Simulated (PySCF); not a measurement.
# Electric field gradients and quadrupole coupling constants

Species: C4H8S.
Z-matrix (Å and degrees, PBE0-D3(BJ)/def2-SVP geometry), rows numbered from 1:
```
C 
S   1  1.8057
C   2  1.7806  1   99.96
C   3  1.5000  2  117.29  1   145.16
C   4  1.4970  3   60.22  2  -110.57
H   1  1.1004  2  111.18  3   -59.49
H   1  1.1003  2  111.46  3    63.06
H   1  1.0991  2  107.04  3  -178.31
H   3  1.0962  2  114.74  1   -71.94
H   4  1.0930  3  117.45  5  -109.14
H   4  1.0933  3  117.45  5   107.99
H   5  1.0936  3  117.77  4   108.73
H   5  1.0935  3  117.09  4  -107.79
```

Field gradients from the PBE0/pcSseg-1 density (PySCF, non-relativistic), principal values in atomic units, ordered |Vxx| ≤ |Vyy| ≤ |Vzz|:

| atom | Vxx | Vyy | Vzz |
| --- | --- | --- | --- |
| S2 | 0.6066 | 2.4935 | -3.1001 |

Q: Find the asymmetry η = (Vxx − Vyy)/Vzz and the couplings χ = eQV/h (234.96 MHz × Q in barn × V in au), with Q(33S) = −0.0678 b.

A: 
```json
{"atom": "S2", "environment": "sulfide sulfur", "nucleus": "33S", "η": "0.61", "χzz (MHz)": "49.39", "χxx (MHz)": "-9.66", "χyy (MHz)": "-39.72"}
```

Q: What is Vzz at S2 in SI units (1 au = 9.71736 × 10²¹ V/m²)?

A: -3.1001 au = -30.124 × 10²¹ V/m².

Were the hydrogens deuterons (Q(2H) = 0.00286 b), χzz would run from 195 kHz (H6 and H7) to 206 kHz (H10 and H12).

One conformer (not necessarily the lowest) at the PBE0-D3(BJ)/def2-SVP geometry, without solvent, vibrations or thermal averaging. The basis is small and wasn't made for field gradients, so the couplings can be 20 % off.

Run time: the PBE0/pcSseg-1 NMR shielding run behind this (13 atoms in its input) took 11 s (wall time) on one thread of Arm Neoverse V1, with a peak memory of 0.68 GiB. The host was shared, so the time is rough.
